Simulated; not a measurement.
# How the surface energy of the (111) face of diamond-structure Si moves with the method

No measured value is used here.

```json
[
 {"level (code)": "LDA", "value (J/m²)": "1.74"},
 {"level (code)": "PBE", "value (J/m²)": "1.57"},
 {"level (code)": "PBEsol", "value (J/m²)": "1.67"},
 {"level (code)": "r²SCAN", "value (J/m²)": "1.77"},
 {"level (code)": "HSE06", "value (J/m²)": "…"}
]
```

Problem. Complete the blanks.

Solution. 
- HSE06, value (J/m²): 1.88

Computed faces are unreconstructed (1×1), with one half-filled dangling bond per surface atom. No magnetic order was set; spin polarisation of these bonds could lower the values, above all under HSE06. Values are at the level's own equilibrium cell; HSE06 at the r²SCAN cell. The program's density-functional and Hartree–Fock values are scalar-relativistic unless marked +SOC, with PAW data made under PBE.
